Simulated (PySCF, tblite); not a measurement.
# C3H3N3: changes of charge

What do calculations give for the changes of charge of C3H3N3 (`c1ncncn1`)?

Programs: tblite 0.8.0 and PySCF 2.14.0, with routines of our own; each step states its level. All values are computed. Atoms count from 0.

## (1) The starting structure

9 atoms, charge 0, multiplicity 1; geometry from: start built from the parent or by distance geometry.

## (2) Relaxing the molecule with GFN2-xTB

The job: settings as JSON, then the geometry in Å.

```
{"job": {"kind": "relax", "xc": "GFN2-xTB", "basis": "xTB"}, "charge": 0, "multiplicity": 1}
C      1.249800    -0.584200     0.071300
N      0.097500    -1.300700    -0.073400
C     -1.107700    -0.779100    -0.079500
N     -1.220000     0.573600    -0.002800
C     -0.121400     1.347000     0.159400
N      1.091500     0.758800     0.166600
H      2.225800    -1.006900     0.091400
H     -1.980100    -1.417100    -0.182700
H     -0.208200     2.420700     0.226700
```

Started as:

```
> OMP_NUM_THREADS=1 python redox_run.py task.json out
```

This one command runs all jobs of the session in turn.

Log:

```text
step      E/eV     max force
  0    -453.74243    5.201
  1    -454.18377    1.626
  2    -454.27825    1.184
  3    -454.35849    0.420
  4    -454.36434    0.143
  5    -454.36517    0.054
  6    -454.36544    0.048
  7    -454.36577    0.039
  8    -454.36589    0.031
  9    -454.36600    0.028
 10    -454.36604    0.020
 11    -454.36606    0.012
 12    -454.36607    0.013
 13    -454.36608    0.012
 14    -454.36608    0.009
```

Hardware: 1 thread of AMD EPYC 9R45, shared host.

Step by step:

```csv
step,energy from step 0 (eV),largest force (eV/Å)
0,0.0000,5.2011
1,-0.4413,1.6265
2,-0.5358,1.1842
3,-0.6161,0.4204
4,-0.6219,0.1428
5,-0.6227,0.0538
6,-0.6230,0.0478
7,-0.6233,0.0395
8,-0.6235,0.0306
9,-0.6236,0.0279
10,-0.6236,0.0199
11,-0.6236,0.0124
12,-0.6236,0.0125
13,-0.6236,0.0120
14,-0.6236,0.0087
```

Distances of close pairs at the start and the end, largest changes first:

```csv
bond,before (Å),after (Å),change (Å)
C0–N1,1.365,1.322,-0.042
C2–N3,1.360,1.322,-0.037
C0–N5,1.356,1.322,-0.033
N3–C4,1.353,1.322,-0.031
C4–N5,1.348,1.322,-0.026
C0–H6,1.064,1.083,+0.019
N1–C2,1.313,1.322,+0.009
C4–H8,1.079,1.083,+0.004
```

The final coordinates are the input of the step that follows.

## (3) Harmonic vibrations with GFN2-xTB

The job: settings as JSON, then the geometry in Å.

```
{"job": {"kind": "ir", "xc": "GFN2-xTB", "basis": "xTB"}, "charge": 0, "multiplicity": 1}
C      1.169782    -0.539443     0.066364
N      0.128688    -1.344234    -0.063039
C     -1.044485    -0.734528    -0.080974
N     -1.226552     0.571654     0.013623
C     -0.115930     1.277983     0.139683
N      1.107275     0.776886     0.174521
H      2.152191    -0.994755     0.085871
H     -1.926685    -1.354606    -0.180585
H     -0.217162     2.353031     0.221416
```

Log:

```text
mode    cm-1     km/mol
  1     270.5      0.00
  2     270.8      0.00
  3     647.8     22.43
  4     647.9     22.62
  5     713.6     29.38
  6     835.8     14.89
  7     941.5      0.00
  8     941.6      0.00
  9    1053.2      0.00
 10    1117.8      0.00
 11    1166.7      1.98
 12    1167.0      1.88
 13    1170.0      0.00
 14    1249.1      0.01
 15    1371.2      6.95
 16    1371.5      6.89
 17    1554.5    213.43
 18    1554.6    213.15
 19    3054.1     20.39
 20    3054.6     19.13
 21    3055.2      5.08
ZPE 162.746  H(298)-E 176.874  G(298)-E 94.786 kJ/mol  S 275.32 J/(mol K)
```

Which atoms move in the most intense modes:

```csv
cm⁻¹,km/mol,atoms
648,22.4,"N3 25 %, N1 24 %, C0 20 %, C4 18 %"
648,22.6,"N5 31 %, C2 24 %, N1 12 %, N3 10 %"
714,29.4,"H8 18 %, H7 18 %, H6 18 %, N1 10 %"
836,14.9,"H8 14 %, H7 14 %, H6 14 %, C4 13 %"
1554,213.4,"C2 30 %, C4 29 %, N5 14 %, N1 14 %"
1555,213.2,"C0 39 %, N3 16 %, C4 12 %, C2 11 %"
3054,20.4,H6 84 %
3055,19.1,"H7 72 %, H8 18 %"
```

## (4) Optimising the geometry at PBE0-D3(BJ)/ma-def2-SVP

Settings changed since step 3:

```diff
@@ -1,2 +1,2 @@
-{"job": {"kind": "ir", "xc": "GFN2-xTB", "basis": "xTB"}, "charge": 0, "multiplicity": 1}
+{"job": {"xc": "PBE0", "basis": "ma-def2-SVP", "d3": "d3bj", "grid": 1, "kind": "geom"}, "charge": 0, "multiplicity": 1}
 C      1.169782    -0.539443     0.066364
```

Log:

```text
step   0  E = -279.85261198  max force = 0.009766
step   1  E = -279.85336025  max force = 0.001105
step   2  E = -279.85336384  max force = 0.000156
optimisation converged
```

It took 7.9 s on 1 thread of AMD EPYC 9R45, shared host.

Step by step:

```csv
step,energy from step 0 (eV),largest force component (eV/Å)
0,0.0000,0.5022
1,-0.0204,0.0568
2,-0.0205,0.0080
```

Distances of close pairs at the start and the end, largest changes first:

```csv
bond,before (Å),after (Å),change (Å)
C4–H8,1.083,1.096,+0.014
C2–H7,1.083,1.096,+0.013
C0–H6,1.083,1.096,+0.013
C2–N3,1.322,1.330,+0.008
C0–N5,1.322,1.330,+0.008
C0–N1,1.322,1.330,+0.007
N1–C2,1.322,1.330,+0.007
N3–C4,1.322,1.330,+0.007
```

The next job starts from the end point, and lists it.

```csv
at the end point,value
point group (found at 0.08 Å tolerance),D3h
"rotational constants (GHz, main isotopes)","6.498, 6.497, 3.249"
dipole moment (D),0.00
```

## (5) Harmonic vibrations (C₃H₃N₃): PBE0-D3(BJ)/ma-def2-SVP

The job: settings as JSON, then the geometry in Å.

```
{"job": {"xc": "PBE0", "basis": "ma-def2-SVP", "d3": "d3bj", "grid": 2, "kind": "hessian"}, "charge": 0, "multiplicity": 1}
C      1.175624    -0.541279     0.071584
N      0.130904    -1.353291    -0.060304
C     -1.048434    -0.739436    -0.085122
N     -1.234757     0.573778     0.009454
C     -0.118073     1.283966     0.138867
N      1.113029     0.782898     0.175947
H      2.170389    -1.001555     0.096377
H     -1.940559    -1.367724    -0.192204
H     -0.220933     2.372379     0.221744
```

Log:

```text
coarse grid: 8304 points
cycle   1  E = -279.7810073991  dE =  1.118e+00  |g| = 4.331e-01  |ddm| = 3.806e+00
cycle   2  E = -279.7440379873  dE =  3.697e-02  |g| = 6.163e-01  |ddm| = 1.881e+00
cycle   3  E = -279.8236732765  dE = -7.964e-02  |g| = 3.814e-02  |ddm| = 7.984e-01
cycle   4  E = -279.8239446080  dE = -2.713e-04  |g| = 1.244e-02  |ddm| = 9.576e-02
cycle   5  E = -279.8239764322  dE = -3.182e-05  |g| = 3.116e-03  |ddm| = 2.084e-02
cycle   6  E = -279.8239789987  dE = -2.567e-06  |g| = 6.674e-04  |ddm| = 4.180e-03
final grid: 82720 points
cycle   7  E = -279.8534101237  dE = -2.307e-05  |g| = 4.595e-03  |ddm| = 3.562e-02
cycle   8  E = -279.8534094704  dE =  6.533e-07  |g| = 5.198e-03  |ddm| = 9.661e-03
cycle   9  E = -279.8534155711  dE = -6.101e-06  |g| = 8.853e-04  |ddm| = 5.007e-03
cycle  10  E = -279.8534157472  dE = -1.760e-07  |g| = 2.419e-04  |ddm| = 1.288e-03
cycle  11  E = -279.8534157566  dE = -9.462e-09  |g| = 1.316e-04  |ddm| = 3.710e-04
cycle  12  E = -279.8534157605  dE = -3.846e-09  |g| = 1.933e-05  |ddm| = 1.532e-04
cycle  13  E = -279.8534157606  dE = -8.100e-11  |g| = 3.414e-06  |ddm| = 3.079e-05
converged SCF energy = -279.8534157606

mode    cm-1
  1     348.7
  2     348.7
  3     698.0
  4     698.0
  5     755.9
  6     961.0
  7    1031.5
  8    1031.5
  9    1042.8
 10    1167.5
 11    1220.4
 12    1220.5
 13    1259.3
 14    1387.8
 15    1460.3
 16    1460.4
 17    1655.1
 18    1655.2
 19    3193.3
 20    3193.5
 21    3198.7
ZPE 173.388  H(298)-E 186.642  G(298)-E 106.054 kJ/mol  S 270.30 J/(mol K)
```

It took 88 s on 1 thread of AMD EPYC 9R45, shared host; peak memory 1.7 GiB.

Zero-point energy 173.39 kJ/mol (xTB gave 162.75).

## (6) Single point (C3H3N3): wB97X-D3(BJ)/ma-def2-TZVP

Geometry: PBE0-D3(BJ)/ma-def2-SVP.

Settings changed since step 5:

```diff
@@ -1,2 +1,2 @@
-{"job": {"xc": "PBE0", "basis": "ma-def2-SVP", "d3": "d3bj", "grid": 2, "kind": "hessian"}, "charge": 0, "multiplicity": 1}
+{"job": {"kind": "sp", "xc": "wB97X", "basis": "ma-def2-TZVP", "d3": "d3bj", "grid": 2}, "charge": 0, "multiplicity": 1}
 C      1.175624    -0.541279     0.071584
```

Log:

```text
coarse grid: 8304 points
cycle   1  E = -280.5036014670  dE =  1.386e+00  |g| = 5.789e-01  |ddm| = 2.463e+00
cycle   2  E = -280.5315744432  dE = -2.797e-02  |g| = 5.442e-01  |ddm| = 7.962e-01
cycle   3  E = -280.5840865502  dE = -5.251e-02  |g| = 3.797e-02  |ddm| = 2.753e-01
cycle   4  E = -280.5845848309  dE = -4.983e-04  |g| = 2.066e-02  |ddm| = 7.591e-02
cycle   5  E = -280.5846976706  dE = -1.128e-04  |g| = 4.671e-03  |ddm| = 2.758e-02
cycle   6  E = -280.5847104575  dE = -1.279e-05  |g| = 1.793e-03  |ddm| = 9.617e-03
cycle   7  E = -280.5847122443  dE = -1.787e-06  |g| = 3.894e-04  |ddm| = 3.533e-03
final grid: 82720 points
cycle   8  E = -280.5644792437  dE = -4.357e-05  |g| = 2.239e-03  |ddm| = 4.654e-02
cycle   9  E = -280.5644802346  dE = -9.909e-07  |g| = 1.364e-03  |ddm| = 3.678e-03
cycle  10  E = -280.5644805648  dE = -3.302e-07  |g| = 4.319e-04  |ddm| = 1.081e-03
cycle  11  E = -280.5644806151  dE = -5.036e-08  |g| = 2.151e-04  |ddm| = 4.691e-04
cycle  12  E = -280.5644806264  dE = -1.124e-08  |g| = 5.325e-05  |ddm| = 1.631e-04
cycle  13  E = -280.5644806275  dE = -1.154e-09  |g| = 2.362e-05  |ddm| = 7.601e-05
converged SCF energy = -280.5644806275
```

Run time: 7.3 s. Hardware: 1 thread of AMD EPYC 9R45, shared host; peak memory 0.71 GiB.

## (7) Single point (C3H3N3+ (doublet)): wB97X-D3(BJ)/ma-def2-TZVP

Geometry: PBE0-D3(BJ)/ma-def2-SVP, that of another charge or spin state.

Settings changed since step 6:

```diff
@@ -1,2 +1,2 @@
-{"job": {"kind": "sp", "xc": "wB97X", "basis": "ma-def2-TZVP", "d3": "d3bj", "grid": 2}, "charge": 0, "multiplicity": 1}
+{"job": {"kind": "sp", "xc": "wB97X", "basis": "ma-def2-TZVP", "d3": "d3bj", "grid": 2}, "charge": 1, "multiplicity": 2}
 C      1.175624    -0.541279     0.071584
```

Log:

```text
final grid: 82720 points
cycle   1  E = -280.1320028989  dE = -1.208e-02  |g| = 3.155e-01  |ddm| = 4.220e-01
cycle   2  E = -280.1076531157  dE =  2.435e-02  |g| = 3.885e-01  |ddm| = 3.671e-01
cycle   3  E = -280.1714191299  dE = -6.377e-02  |g| = 5.742e-02  |ddm| = 2.262e-01
cycle   4  E = -280.1729101895  dE = -1.491e-03  |g| = 2.286e-02  |ddm| = 4.336e-02
cycle   5  E = -280.1732379382  dE = -3.277e-04  |g| = 9.812e-03  |ddm| = 1.962e-02
cycle   6  E = -280.1733999451  dE = -1.620e-04  |g| = 6.555e-03  |ddm| = 1.743e-02
cycle   7  E = -280.1734837128  dE = -8.377e-05  |g| = 4.145e-03  |ddm| = 1.208e-02
cycle   8  E = -280.1735469988  dE = -6.329e-05  |g| = 2.345e-03  |ddm| = 1.569e-02
cycle   9  E = -280.1735707696  dE = -2.377e-05  |g| = 1.676e-03  |ddm| = 1.012e-02
cycle  10  E = -280.1735834824  dE = -1.271e-05  |g| = 1.487e-03  |ddm| = 6.305e-03
cycle  11  E = -280.1735973236  dE = -1.384e-05  |g| = 1.385e-03  |ddm| = 6.977e-03
cycle  12  E = -280.1736113133  dE = -1.399e-05  |g| = 1.338e-03  |ddm| = 7.022e-03
cycle  13  E = -280.1736430460  dE = -3.173e-05  |g| = 1.219e-03  |ddm| = 1.607e-02
cycle  14  E = -280.1736778640  dE = -3.482e-05  |g| = 1.117e-03  |ddm| = 1.794e-02
cycle  15  E = -280.1737501208  dE = -7.226e-05  |g| = 1.364e-03  |ddm| = 4.030e-02
cycle  16  E = -280.1737394758  dE =  1.064e-05  |g| = 1.045e-03  |ddm| = 6.484e-03
cycle  17  E = -280.1737907153  dE = -5.124e-05  |g| = 1.568e-03  |ddm| = 3.253e-02
cycle  18  E = -280.1737628999  dE =  2.782e-05  |g| = 1.236e-03  |ddm| = 1.855e-02
cycle  19  E = -280.1733946921  dE =  3.682e-04  |g| = 2.941e-02  |ddm| = 1.993e-01
cycle  20  E = -280.1737039485  dE = -3.093e-04  |g| = 1.833e-02  |ddm| = 3.868e-02
cycle  21  E = -280.1738369012  dE = -1.330e-04  |g| = 1.106e-03  |ddm| = 1.095e-01
cycle  22  E = -280.1738734205  dE = -3.652e-05  |g| = 1.633e-03  |ddm| = 4.082e-02
cycle  23  E = -280.1738791056  dE = -5.685e-06  |g| = 4.622e-03  |ddm| = 3.613e-02
cycle  24  E = -280.1738900844  dE = -1.098e-05  |g| = 1.056e-03  |ddm| = 6.039e-03
cycle  25  E = -280.1738937067  dE = -3.622e-06  |g| = 1.664e-04  |ddm| = 1.598e-02
cycle  26  E = -280.1738939738  dE = -2.671e-07  |g| = 1.290e-04  |ddm| = 4.705e-03
cycle  27  E = -280.1738939554  dE =  1.843e-08  |g| = 2.057e-04  |ddm| = 7.014e-04
cycle  28  E = -280.1738939971  dE = -4.173e-08  |g| = 7.760e-05  |ddm| = 2.420e-03
cycle  29  E = -280.1738939904  dE =  6.708e-09  |g| = 1.147e-04  |ddm| = 1.587e-03
cycle  30  E = -280.1738940040  dE = -1.359e-08  |g| = 4.073e-06  |ddm| = 9.004e-04
cycle  31  E = -280.1738940040  dE = -2.615e-11  |g| = 3.312e-06  |ddm| = 5.867e-05
converged SCF energy = -280.1738940040
```

Wall time 32 s (1 thread of AMD EPYC 9R45, shared host); peak memory 0.81 GiB.

## (8) Geometry optimisation with GFN2-xTB

This step treats C3H3N3+ (doublet), labelled `C1=NC=[N+]C=N1` (the label fixes atoms and charge, not where charge and spin sit).

The job: settings as JSON, then the geometry in Å.

```
{"job": {"kind": "relax", "xc": "GFN2-xTB", "basis": "xTB"}, "charge": 1, "multiplicity": 2}
C      1.191900    -0.547400     0.066300
N      0.120200    -1.344600    -0.083300
C     -1.031000    -0.747000    -0.081900
N     -1.237300     0.588400    -0.011100
C     -0.121300     1.280100     0.150200
N      1.102000     0.781200     0.167200
H      2.170800    -0.995700     0.085400
H     -1.929100    -1.358700    -0.187200
H     -0.211900     2.365500     0.220500
```

Log:

```text
step      E/eV     max force
  0    -440.03058    2.376
  1    -440.18575    0.729
  2    -440.20400    0.241
  3    -440.20720    0.173
  4    -440.20967    0.072
  5    -440.20985    0.045
  6    -440.21006    0.039
  7    -440.21020    0.040
  8    -440.21029    0.026
  9    -440.21034    0.019
 10    -440.21037    0.012
 11    -440.21038    0.010
 12    -440.21039    0.011
 13    -440.21040    0.014
 14    -440.21042    0.014
 15    -440.21042    0.008
```

Along the way:

```csv
step,energy from step 0 (eV),largest force (eV/Å)
0,0.0000,2.3761
1,-0.1552,0.7291
2,-0.1734,0.2411
3,-0.1766,0.1734
4,-0.1791,0.0719
5,-0.1793,0.0447
6,-0.1795,0.0388
7,-0.1796,0.0396
8,-0.1797,0.0256
9,-0.1798,0.0193
10,-0.1798,0.0124
11,-0.1798,0.0103
12,-0.1798,0.0106
13,-0.1798,0.0137
14,-0.1798,0.0137
15,-0.1798,0.0082
```

Distances of close pairs at the start and the end, largest changes first:

```csv
bond,before (Å),after (Å),change (Å)
C2–N3,1.353,1.315,-0.039
C0–N1,1.344,1.315,-0.030
C0–N5,1.335,1.315,-0.021
N1–C2,1.297,1.315,+0.017
C0–H6,1.077,1.088,+0.011
N3–C4,1.323,1.315,-0.008
C4–N5,1.321,1.314,-0.007
C2–H7,1.092,1.088,-0.003
```

The next job starts from the end point, and lists it.

## (9) Infrared spectrum with GFN2-xTB

The job: settings as JSON, then the geometry in Å.

```
{"job": {"kind": "ir", "xc": "GFN2-xTB", "basis": "xTB"}, "charge": 1, "multiplicity": 2}
C      1.193141    -0.546614     0.062319
N      0.129793    -1.308659    -0.066383
C     -1.058419    -0.746899    -0.091819
N     -1.192517     0.556850     0.009420
C     -0.116339     1.300813     0.137960
N      1.081059     0.759203     0.165965
H      2.180416    -1.003897     0.084142
H     -1.944316    -1.370048    -0.197786
H     -0.218506     2.380975     0.222165
```

Log:

```text
mode    cm-1     km/mol
  1     339.9      0.00
  2     340.0      0.01
  3     427.5     83.54
  4     427.9     82.83
  5     649.4     77.44
  6     833.8      4.83
  7     907.7      0.00
  8     907.8      0.03
  9     985.2      0.00
 10    1084.3     12.67
 11    1084.5     14.00
 12    1136.8      0.00
 13    1138.1      0.00
 14    1186.7      0.00
 15    1345.9      5.41
 16    1346.0      4.74
 17    1458.5     68.02
 18    1458.7     68.23
 19    2985.3    173.87
 20    2985.6    173.32
 21    2999.9      0.01
ZPE 155.692  H(298)-E 170.343  G(298)-E 86.037 kJ/mol  S 282.76 J/(mol K)
```

Which atoms move in the most intense modes:

```csv
cm⁻¹,km/mol,atoms
428,83.5,"N5 34 %, C2 24 %, N1 17 %, C4 12 %"
428,82.8,"N3 32 %, C0 23 %, N1 21 %, C4 15 %"
649,77.4,"H6 15 %, H8 15 %, H7 15 %, N5 12 %"
1084,14.0,"H8 54 %, H7 29 %"
1458,68.0,"N3 34 %, C0 24 %, N5 18 %, C2 15 %"
1459,68.2,"N1 33 %, C4 24 %, N5 18 %, C2 15 %"
2985,173.9,"H7 61 %, H6 25 %"
2986,173.3,"H8 54 %, H6 36 %"
```

## (10) Optimising the geometry at PBE0-D3(BJ)/ma-def2-SVP

This step treats C₃H₃N₃+ (doublet), labelled `C1=NC=[N+]C=N1` (the label fixes atoms and charge, not where charge and spin sit).

Settings changed since step 9:

```diff
@@ -1,2 +1,2 @@
-{"job": {"kind": "ir", "xc": "GFN2-xTB", "basis": "xTB"}, "charge": 1, "multiplicity": 2}
+{"job": {"xc": "PBE0", "basis": "ma-def2-SVP", "d3": "d3bj", "grid": 1, "kind": "geom"}, "charge": 1, "multiplicity": 2}
 C      1.193141    -0.546614     0.062319
```

Log:

```text
step   0  E = -279.47847162  max force = 0.032013
step   1  E = -279.47814299  max force = 0.060507
step   2  E = -279.48547594  max force = 0.021408
step   3  E = -279.48618947  max force = 0.006495
step   4  E = -279.48629434  max force = 0.001333
step   5  E = -279.48631173  max force = 0.000487
step   6  E = -279.48631747  max force = 0.000890
step   7  E = -279.48632907  max force = 0.001041
step   8  E = -279.48635481  max force = 0.001716
step   9  E = -279.48640831  max force = 0.002309
step  10  E = -279.48651074  max force = 0.003283
step  11  E = -279.48667412  max force = 0.003872
step  12  E = -279.48686514  max force = 0.003921
step  13  E = -279.47213110  max force = 0.058253
step  14  E = -279.48515105  max force = 0.018215
step  15  E = -279.48700273  max force = 0.006094
step  16  E = -279.48711819  max force = 0.002293
step  17  E = -279.48714818  max force = 0.000928
step  18  E = -279.48715571  max force = 0.000685
step  19  E = -279.48715684  max force = 0.000196
optimisation converged
```

Wall time 87 s (1 thread of AMD EPYC 9R45, shared host); peak memory 0.5 GiB.

Along the way: (the energy doesn't fall at every step)

```csv
step,energy from step 0 (eV),largest force component (eV/Å)
0,0.0000,1.6462
1,0.0089,3.1114
2,-0.1906,1.1008
3,-0.2100,0.3340
4,-0.2129,0.0685
5,-0.2133,0.0250
6,-0.2135,0.0458
7,-0.2138,0.0535
8,-0.2145,0.0882
9,-0.2160,0.1187
10,-0.2188,0.1688
11,-0.2232,0.1991
12,-0.2284,0.2016
13,0.1725,2.9955
14,-0.1818,0.9367
15,-0.2321,0.3134
16,-0.2353,0.1179
17,-0.2361,0.0477
18,-0.2363,0.0352
19,-0.2363,0.0101
```

Close pairs (by a distance rule), those that changed most:

```csv
bond,before (Å),after (Å),change (Å)
C4–N5,1.314,1.329,+0.015
C0–N5,1.315,1.329,+0.014
C4–H8,1.088,1.100,+0.012
C0–H6,1.088,1.100,+0.012
C2–H7,1.088,1.095,+0.007
C2–N3,1.315,1.321,+0.007
C0–N1,1.315,1.321,+0.006
N3–C4,1.315,1.321,+0.006
```

The final coordinates are the input of the step that follows.

```csv
at the end point,value
point group (found at 0.08 Å tolerance),C2v
"rotational constants (GHz, main isotopes)","7.032, 6.137, 3.277"
⟨S²⟩,0.760
```

## (11) Harmonic vibrations (C3H3N3+ (doublet), C1=NC=[N+]C=N1): PBE0-D3(BJ)/ma-def2-SVP

The job: settings as JSON, then the geometry in Å.

```
{"job": {"xc": "PBE0", "basis": "ma-def2-SVP", "d3": "d3bj", "grid": 2, "kind": "hessian"}, "charge": 1, "multiplicity": 2}
C      1.199579    -0.511816     0.069918
N      0.117071    -1.255223    -0.073198
C     -1.115285    -0.783119    -0.112031
N     -1.148070     0.532118     0.007375
C     -0.080257     1.295784     0.151199
N      1.157138     0.811222     0.190250
H      2.173103    -1.023969     0.088692
H     -2.006421    -1.408480    -0.229314
H     -0.236375     2.381065     0.241783
```

Log:

```text
coarse grid: 8304 points
cycle   1  E = -279.4008349844  dE =  1.539e+00  |g| = 3.162e-01  |ddm| = 2.645e+00
cycle   2  E = -279.3773426283  dE =  2.349e-02  |g| = 4.093e-01  |ddm| = 1.200e+00
cycle   3  E = -279.4511742682  dE = -7.383e-02  |g| = 1.134e-01  |ddm| = 6.113e-01
cycle   4  E = -279.4571507892  dE = -5.977e-03  |g| = 2.481e-02  |ddm| = 1.416e-01
cycle   5  E = -279.4574122359  dE = -2.614e-04  |g| = 1.582e-02  |ddm| = 4.390e-02
cycle   6  E = -279.4575302548  dE = -1.180e-04  |g| = 5.287e-03  |ddm| = 1.759e-02
cycle   7  E = -279.4575337517  dE = -3.497e-06  |g| = 6.557e-03  |ddm| = 1.128e-02
cycle   8  E = -279.4575624326  dE = -2.868e-05  |g| = 1.326e-03  |ddm| = 7.888e-03
cycle   9  E = -279.4575706113  dE = -8.179e-06  |g| = 5.634e-04  |ddm| = 6.343e-03
final grid: 82720 points
cycle  10  E = -279.4871957263  dE = -2.338e-05  |g| = 3.264e-03  |ddm| = 2.145e-02
cycle  11  E = -279.4871956176  dE =  1.086e-07  |g| = 3.676e-03  |ddm| = 6.711e-03
cycle  12  E = -279.4872015941  dE = -5.977e-06  |g| = 7.422e-04  |ddm| = 3.646e-03
cycle  13  E = -279.4872018735  dE = -2.793e-07  |g| = 4.019e-04  |ddm| = 1.085e-03
cycle  14  E = -279.4872019703  dE = -9.684e-08  |g| = 3.653e-04  |ddm| = 7.199e-04
cycle  15  E = -279.4872021030  dE = -1.327e-07  |g| = 1.560e-04  |ddm| = 6.127e-04
cycle  16  E = -279.4872021599  dE = -5.693e-08  |g| = 1.345e-04  |ddm| = 5.458e-04
cycle  17  E = -279.4872021861  dE = -2.618e-08  |g| = 3.454e-05  |ddm| = 4.334e-04
cycle  18  E = -279.4872021878  dE = -1.675e-09  |g| = 1.453e-05  |ddm| = 1.329e-04
cycle  19  E = -279.4872021879  dE = -1.197e-10  |g| = 1.162e-05  |ddm| = 2.892e-05
cycle  20  E = -279.4872021880  dE = -7.441e-11  |g| = 8.641e-06  |ddm| = 1.909e-05
converged SCF energy = -279.4872021880

mode    cm-1
  1     360.7
  2     364.5
  3     399.3
  4     594.0
  5     653.1
  6     924.0
  7     976.1
  8     980.5
  9     996.6
 10    1112.7
 11    1138.1
 12    1200.4
 13    1221.5
 14    1318.0
 15    1413.6
 16    1456.4
 17    1530.0
 18    1647.2
 19    3167.1
 20    3178.4
 21    3252.6
ZPE 166.790  H(298)-E 180.843  G(298)-E 94.689 kJ/mol  S 288.96 J/(mol K)
```

Run time: 2.9 min. Hardware: 1 thread of AMD EPYC 9R45, shared host; peak memory 2 GiB.

Zero-point energy 166.79 kJ/mol (xTB gave 155.69).

(Part 1 of 3 ends here.)
